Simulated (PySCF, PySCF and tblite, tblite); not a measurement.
# C₃H₅N: a path driven as rotation about a bond, and NMR exchange, part 3 of 3

PySCF and tblite. Atoms count from 0.

## Step 14: Second level: PBE0/pcSseg-1 + D3(BJ), IEF-PCM acetone

What the job is given:

```
{"job": {"smiles": "C=CC=N", "charge": 0, "mult": 1, "motion": "rotation", "what": "imine", "atoms": [2, 3], "drives": [{"terms": [["t", [1, 2, 3, 8], 0.5], ["t", [7, 2, 3, 8], 0.5]], "by": 180, "n": 12}], "study": "path", "level": {"kind": "nmr", "xc": "PBE0", "basis": "pcSseg-1", "wide": true, "solvent": "acetone"}, "fields": [60, 270, 700], "first": 1, "seed": 909, "refine": {"xc": "B3LYP", "basis": "def2-SVP"}, "kind": "pathvar"}, "charge": 0, "multiplicity": 1}
C     -1.510454     0.032160     0.142134
C     -0.252310    -0.391346     0.120637
C      0.870588     0.477092    -0.209762
N      2.092092     0.170162    -0.255941
H     -1.761483     1.055038    -0.088320
H     -2.332125    -0.619401     0.388209
H     -0.009270    -1.421774     0.353558
H      0.624412     1.509787    -0.443778
H      2.292112    -0.805723    -0.031915
```

Log:

```text
stationary points (kcal/mol above the start)
  n  kind          group   xTB      DFT    lowest mode
  0  minimum      Cs       0.00     0.00     126.7
  1  saddle       Cs      22.74    29.55   -1136.3
  2  minimum      Cs       0.71    -0.18     143.6

GFN2-xTB energies: T/K, barrier G, reaction G (kcal/mol), k forward, k back (1/s)
 150.00    20.78     0.61   1.64e-18   1.28e-17
 200.00    20.78     0.62   8.24e-11   3.96e-10
 250.00    20.76     0.63   3.67e-06   1.32e-05
 298.15    20.75     0.64    0.00386     0.0114
 350.00    20.72     0.65      0.842       2.16
 400.00    20.69     0.66       41.3         95
 500.00    20.63     0.68      1e+04   1.98e+04

B3LYP-D3(BJ)/def2-SVP energies: T/K, barrier G, reaction G (kcal/mol), k forward, k back (1/s)
 150.00    25.01    -0.80   1.14e-24   7.66e-26
 200.00    25.00    -0.79   1.98e-15   2.69e-16
 250.00    24.99    -0.78    7.4e-10   1.53e-10
 298.15    24.97    -0.77   3.08e-06   8.34e-07
 350.00    24.95    -0.76    0.00193   0.000644
 400.00    24.92    -0.76      0.202     0.0783
 500.00    24.86    -0.74        142       67.4

PBE0/pcSseg-1 + D3(BJ) energies: T/K, barrier G, reaction G (kcal/mol), k forward, k back (1/s)
 150.00    25.37    -0.77   3.37e-25    2.5e-26
 200.00    25.37    -0.76   7.94e-16   1.16e-16
 250.00    25.35    -0.75   3.57e-10   7.82e-11
 298.15    25.34    -0.74   1.67e-06   4.75e-07
 350.00    25.31    -0.73    0.00115   0.000399
 400.00    25.28    -0.73      0.128     0.0515
 500.00    25.22    -0.71       98.6       48.2

PBE0/pcSseg-1 + D3(BJ), IEF-PCM acetone energies: T/K, barrier G, reaction G (kcal/mol), k forward, k back (1/s)
 150.00    27.59    -0.27   2.01e-28   8.08e-29
 200.00    27.58    -0.26   3.03e-18   1.57e-18
 250.00    27.57    -0.25   4.14e-12    2.5e-12
 298.15    27.55    -0.24   3.98e-08   2.65e-08
 350.00    27.52    -0.23   4.75e-05   3.41e-05
 400.00    27.50    -0.22    0.00792    0.00599
 500.00    27.44    -0.21       10.6       8.62
```

Hardware: 1 thread of Arm Neoverse V1, shared host.

Barriers by level (kcal/mol; entropies in cal/(mol K)). Zero-point and thermal terms come from xTB in every row. ΔG‡ leaves symmetry out; the rate counts one path; effective ΔG‡, where given, is the barrier that would give that rate by Eyring's equation alone:

```csv
level,ΔE‡,with zero-point,ΔH‡,ΔS‡,ΔG‡ (298 K),ΔE of reaction,k at 298 K (1/s),effective ΔG‡
GFN2-xTB,22.74,20.77,20.87,0.4,20.75,0.71,0.0039,20.75
B3LYP-D3(BJ)/def2-SVP,26.97,25.00,25.10,0.4,24.97,-0.71,3.1e-06,24.97
PBE0/pcSseg-1 + D3(BJ),27.33,25.36,25.46,0.4,25.34,-0.68,1.7e-06,25.34
"PBE0/pcSseg-1 + D3(BJ), IEF-PCM acetone",29.55,27.58,27.68,0.4,27.55,-0.18,4e-08,27.55
```

## Step 15: Shieldings, start: PBE0/def2-TZVP

What the job is given:

```
{"job": {"kind": "nmr", "xc": "PBE0", "basis": "def2-TZVP", "pop": false}, "charge": 0, "multiplicity": 1}
C     -1.513871     0.030048     0.142892
C     -0.241364    -0.390107     0.119353
C      0.888250     0.488400    -0.214458
N      2.123108     0.172607    -0.259799
H     -1.769638     1.068595    -0.090940
H     -2.338517    -0.641319     0.394185
H      0.002402    -1.433730     0.355691
H      0.620166     1.534129    -0.449188
H      2.243025    -0.822630    -0.022915
```

Log:

```text
coarse grid: 7424 points
cycle   1  E = -171.8634780267  dE =  3.358e-01  |g| = 3.718e-01  |ddm| = 2.173e+00
cycle   2  E = -171.8272696016  dE =  3.621e-02  |g| = 5.627e-01  |ddm| = 1.122e+00
cycle   3  E = -171.8955960505  dE = -6.833e-02  |g| = 1.123e-01  |ddm| = 7.188e-01
cycle   4  E = -171.8985079912  dE = -2.912e-03  |g| = 3.061e-02  |ddm| = 8.976e-02
cycle   5  E = -171.8987415317  dE = -2.335e-04  |g| = 6.140e-03  |ddm| = 3.260e-02
cycle   6  E = -171.8987489515  dE = -7.420e-06  |g| = 3.249e-03  |ddm| = 6.172e-03
cycle   7  E = -171.8987515929  dE = -2.641e-06  |g| = 5.827e-04  |ddm| = 2.367e-03
final grid: 71480 points
cycle   8  E = -171.8879240825  dE = -3.394e-05  |g| = 5.903e-03  |ddm| = 4.549e-02
cycle   9  E = -171.8879234615  dE =  6.210e-07  |g| = 6.066e-03  |ddm| = 1.079e-02
cycle  10  E = -171.8879321361  dE = -8.675e-06  |g| = 1.134e-03  |ddm| = 5.904e-03
cycle  11  E = -171.8879324342  dE = -2.981e-07  |g| = 3.091e-04  |ddm| = 1.026e-03
cycle  12  E = -171.8879324564  dE = -2.225e-08  |g| = 8.453e-05  |ddm| = 2.598e-04
cycle  13  E = -171.8879324579  dE = -1.454e-09  |g| = 3.371e-05  |ddm| = 7.005e-05
cycle  14  E = -171.8879324581  dE = -2.453e-10  |g| = 5.750e-06  |ddm| = 2.524e-05
converged SCF energy = -171.8879324581

GIAO shielding tensors (ppm)
atom      isotropic    diamagn.    paramagn.     s11        s22        s33       span
  0 C       54.790     254.866    -200.076    -58.448     54.853    167.965    226.413
  1 C       40.035     255.200    -215.165    -65.168     53.162    132.111    197.279
  2 C       10.413     251.233    -240.820   -102.737     20.284    113.691    216.428
  3 N      -88.110     318.156    -406.266   -380.903   -103.638    220.210    601.113
  4 H       25.623      30.986      -5.363     22.757     25.541     28.571      5.813
  5 H       25.665      29.931      -4.266     23.253     25.469     28.271      5.018
  6 H       25.200      32.059      -6.859     21.640     25.304     28.657      7.018
  7 H       23.257      30.367      -7.110     20.694     22.650     26.425      5.731
  8 H       21.917      32.240     -10.322     12.998     25.623     27.131     14.133
```

Wall time 7.4 s (1 thread of Arm Neoverse V1, shared host); peak memory 0.67 GiB.

Key values: HOMO -7.79 eV, LUMO -1.46 eV; dipole 2.67 D.

## Step 16: Single-point energy, saddle of leg 1: PBE0/def2-TZVP

What the job is given:

```
{"job": {"kind": "sp", "xc": "PBE0", "basis": "def2-TZVP", "pop": false}, "charge": 0, "multiplicity": 1}
C     -1.602442     0.008694     0.055911
C     -0.358438    -0.478736    -0.038692
C      0.841362     0.395270     0.013480
N      2.018943     0.008152    -0.068465
H     -1.772499     1.084523     0.176641
H     -2.485968    -0.633407     0.017306
H     -0.166965    -1.550595    -0.159823
H      0.569040     1.479094     0.138743
H      2.956967    -0.312996    -0.135102
```

Log:

```text
coarse grid: 7424 points
cycle   1  E = -171.8142487606  dE =  4.119e-01  |g| = 4.128e-01  |ddm| = 2.197e+00
cycle   2  E = -171.7729077329  dE =  4.134e-02  |g| = 6.049e-01  |ddm| = 8.979e-01
cycle   3  E = -171.8505506690  dE = -7.764e-02  |g| = 1.221e-01  |ddm| = 6.687e-01
cycle   4  E = -171.8542157488  dE = -3.665e-03  |g| = 2.690e-02  |ddm| = 1.199e-01
cycle   5  E = -171.8543950707  dE = -1.793e-04  |g| = 4.194e-03  |ddm| = 2.125e-02
cycle   6  E = -171.8543980688  dE = -2.998e-06  |g| = 2.367e-03  |ddm| = 5.845e-03
final grid: 71480 points
cycle   7  E = -171.8442142283  dE = -2.983e-05  |g| = 6.461e-03  |ddm| = 4.972e-02
cycle   8  E = -171.8442056610  dE =  8.567e-06  |g| = 8.571e-03  |ddm| = 9.589e-03
cycle   9  E = -171.8442239036  dE = -1.824e-05  |g| = 1.588e-03  |ddm| = 5.617e-03
cycle  10  E = -171.8442245548  dE = -6.513e-07  |g| = 1.948e-04  |ddm| = 1.320e-03
cycle  11  E = -171.8442245614  dE = -6.562e-09  |g| = 1.129e-04  |ddm| = 2.370e-04
cycle  12  E = -171.8442245641  dE = -2.659e-09  |g| = 2.429e-05  |ddm| = 8.970e-05
cycle  13  E = -171.8442245642  dE = -1.313e-10  |g| = 8.360e-06  |ddm| = 3.368e-05
converged SCF energy = -171.8442245642
```

Wall time 3.5 s (1 thread of Arm Neoverse V1, shared host); peak memory 0.55 GiB.

Key values: HOMO -6.05 eV, LUMO -1.17 eV; dipole 0.42 D.

## Step 17: Shieldings, end: PBE0/def2-TZVP

What the job is given:

```
{"job": {"kind": "nmr", "xc": "PBE0", "basis": "def2-TZVP", "pop": false}, "charge": 0, "multiplicity": 1}
C     -1.575104     0.039753     0.045975
C     -0.372590    -0.432229    -0.311630
C      0.886344     0.182222     0.118827
N      2.014800    -0.293762    -0.241066
H     -1.669732     0.922330     0.687581
H     -2.502268    -0.433528    -0.286095
H     -0.270539    -1.313932    -0.952745
H      0.775810     1.074588     0.768223
H      2.781214     0.262739     0.153826
```

Log:

```text
coarse grid: 7424 points
cycle   1  E = -171.8638476635  dE =  3.370e-01  |g| = 3.766e-01  |ddm| = 2.219e+00
cycle   2  E = -171.8221347750  dE =  4.171e-02  |g| = 5.835e-01  |ddm| = 1.630e+00
cycle   3  E = -171.8967896225  dE = -7.465e-02  |g| = 1.110e-01  |ddm| = 1.108e+00
cycle   4  E = -171.8996536467  dE = -2.864e-03  |g| = 3.179e-02  |ddm| = 9.587e-02
cycle   5  E = -171.8999085466  dE = -2.549e-04  |g| = 5.588e-03  |ddm| = 3.905e-02
cycle   6  E = -171.8999146609  dE = -6.114e-06  |g| = 2.819e-03  |ddm| = 6.544e-03
final grid: 71480 points
cycle   7  E = -171.8891724999  dE = -2.725e-05  |g| = 7.190e-03  |ddm| = 3.817e-02
cycle   8  E = -171.8891594377  dE =  1.306e-05  |g| = 1.026e-02  |ddm| = 1.290e-02
cycle   9  E = -171.8891840777  dE = -2.464e-05  |g| = 1.553e-03  |ddm| = 7.025e-03
cycle  10  E = -171.8891846932  dE = -6.155e-07  |g| = 1.934e-04  |ddm| = 1.192e-03
cycle  11  E = -171.8891847005  dE = -7.305e-09  |g| = 9.785e-05  |ddm| = 1.915e-04
cycle  12  E = -171.8891847026  dE = -2.131e-09  |g| = 3.580e-05  |ddm| = 1.449e-04
cycle  13  E = -171.8891847029  dE = -2.772e-10  |g| = 6.520e-06  |ddm| = 3.863e-05
converged SCF energy = -171.8891847029

GIAO shielding tensors (ppm)
atom      isotropic    diamagn.    paramagn.     s11        s22        s33       span
  0 C       51.758     254.628    -202.870    -66.657     54.604    167.327    233.984
  1 C       37.213     253.948    -216.735    -76.668     43.817    144.490    221.158
  2 C        8.552     249.265    -240.713   -100.348     12.323    113.682    214.030
  3 N      -96.260     312.869    -409.130   -445.167    -67.751    224.137    669.305
  4 H       25.569      31.180      -5.611     22.376     25.666     28.665      6.289
  5 H       25.356      29.551      -4.195     22.557     25.420     28.091      5.534
  6 H       24.582      30.788      -6.205     21.202     24.724     27.821      6.619
  7 H       22.855      31.413      -8.558     20.410     21.800     26.356      5.946
  8 H       21.357      28.983      -7.626     12.225     25.142     26.706     14.481
```

Wall time 7.2 s (1 thread of Arm Neoverse V1, shared host); peak memory 0.62 GiB.

This run: HOMO -7.72 eV, LUMO -1.35 eV; dipole 2.08 D.

## Step 18: Second level: PBE0/def2-TZVP + D3(BJ)

What the job is given:

```
{"job": {"smiles": "C=CC=N", "charge": 0, "mult": 1, "motion": "rotation", "what": "imine", "atoms": [2, 3], "drives": [{"terms": [["t", [1, 2, 3, 8], 0.5], ["t", [7, 2, 3, 8], 0.5]], "by": 180, "n": 12}], "study": "path", "level": {"kind": "nmr", "xc": "PBE0", "basis": "def2-TZVP", "wide": true}, "fields": [60, 270, 700], "first": 1, "seed": 909, "refine": {"xc": "B3LYP", "basis": "def2-SVP"}, "kind": "pathvar"}, "charge": 0, "multiplicity": 1}
C     -1.510454     0.032160     0.142134
C     -0.252310    -0.391346     0.120637
C      0.870588     0.477092    -0.209762
N      2.092092     0.170162    -0.255941
H     -1.761483     1.055038    -0.088320
H     -2.332125    -0.619401     0.388209
H     -0.009270    -1.421774     0.353558
H      0.624412     1.509787    -0.443778
H      2.292112    -0.805723    -0.031915
```

Log:

```text
stationary points (kcal/mol above the start)
  n  kind          group   xTB      DFT    lowest mode
  0  minimum      Cs       0.00     0.00     126.7
  1  saddle       Cs      22.74    27.49   -1136.3
  2  minimum      Cs       0.71    -0.74     143.6

GFN2-xTB energies: T/K, barrier G, reaction G (kcal/mol), k forward, k back (1/s)
 150.00    20.78     0.61   1.64e-18   1.28e-17
 200.00    20.78     0.62   8.24e-11   3.96e-10
 250.00    20.76     0.63   3.67e-06   1.32e-05
 298.15    20.75     0.64    0.00386     0.0114
 350.00    20.72     0.65      0.842       2.16
 400.00    20.69     0.66       41.3         95
 500.00    20.63     0.68      1e+04   1.98e+04

B3LYP-D3(BJ)/def2-SVP energies: T/K, barrier G, reaction G (kcal/mol), k forward, k back (1/s)
 150.00    25.01    -0.80   1.14e-24   7.66e-26
 200.00    25.00    -0.79   1.98e-15   2.69e-16
 250.00    24.99    -0.78    7.4e-10   1.53e-10
 298.15    24.97    -0.77   3.08e-06   8.34e-07
 350.00    24.95    -0.76    0.00193   0.000644
 400.00    24.92    -0.76      0.202     0.0783
 500.00    24.86    -0.74        142       67.4

PBE0/pcSseg-1 + D3(BJ) energies: T/K, barrier G, reaction G (kcal/mol), k forward, k back (1/s)
 150.00    25.37    -0.77   3.37e-25    2.5e-26
 200.00    25.37    -0.76   7.94e-16   1.16e-16
 250.00    25.35    -0.75   3.57e-10   7.82e-11
 298.15    25.34    -0.74   1.67e-06   4.75e-07
 350.00    25.31    -0.73    0.00115   0.000399
 400.00    25.28    -0.73      0.128     0.0515
 500.00    25.22    -0.71       98.6       48.2

PBE0/def2-TZVP + D3(BJ) energies: T/K, barrier G, reaction G (kcal/mol), k forward, k back (1/s)
 150.00    25.53    -0.83   1.96e-25    1.2e-26
 200.00    25.53    -0.82   5.29e-16   6.69e-17
 250.00    25.52    -0.81   2.57e-10   5.03e-11
 298.15    25.50    -0.80   1.27e-06   3.28e-07
 350.00    25.47    -0.79   0.000908   0.000291
 400.00    25.44    -0.78      0.105     0.0391
 500.00    25.38    -0.77       83.7       38.7
```

Hardware: 1 thread of Arm Neoverse V1, shared host.

Barriers by level (kcal/mol; entropies in cal/(mol K)). Zero-point and thermal terms come from xTB in every row. ΔG‡ leaves symmetry out; the rate counts one path; effective ΔG‡, where given, is the barrier that would give that rate by Eyring's equation alone:

```csv
level,ΔE‡,with zero-point,ΔH‡,ΔS‡,ΔG‡ (298 K),ΔE of reaction,k at 298 K (1/s),effective ΔG‡
GFN2-xTB,22.74,20.77,20.87,0.4,20.75,0.71,0.0039,20.75
B3LYP-D3(BJ)/def2-SVP,26.97,25.00,25.10,0.4,24.97,-0.71,3.1e-06,24.97
PBE0/pcSseg-1 + D3(BJ),27.33,25.36,25.46,0.4,25.34,-0.68,1.7e-06,25.34
PBE0/def2-TZVP + D3(BJ),27.49,25.53,25.63,0.4,25.50,-0.74,1.3e-06,25.50
```

## Step 19: Outcome

What follows sums up all 3 parts.

| quantity | value |
| --- | --- |
| barrier (PBE0/pcSseg-1 + D3(BJ)) | ΔE‡ 27.3, ΔG‡(298 K) 25.3 kcal/mol |
| barrier (GFN2-xTB) | ΔE‡ 22.7 kcal/mol |
| rate at 298 K | 1.7e-06 s⁻¹ |
| end of the path | -0.7 kcal/mol from the start |
| stages that failed or stayed incomplete | 1 |

In words: The saddle has a nearly straight angle, C2–N3–H8 (180°), which it lacks at the start: the motion passes through an in-plane inversion or a T-shaped form rather than a plain rotation or pyramidal inversion. DFT puts the top 27.3 kcal/mol above the start (xTB: 22.7); the rate from the DFT barrier is 1.7e-06 s⁻¹ at 298 K. An error of 1.4 kcal/mol changes that rate tenfold. The moving atom is hydrogen and the barrier is narrow, so tunnelling, which is left out, should speed the exchange. PBE0/pcSseg-1 + D3(BJ), IEF-PCM acetone moves the barrier from 27.3 to 29.6 kcal/mol. PBE0/def2-TZVP + D3(BJ) moves the barrier from 27.3 to 27.5 kcal/mol.
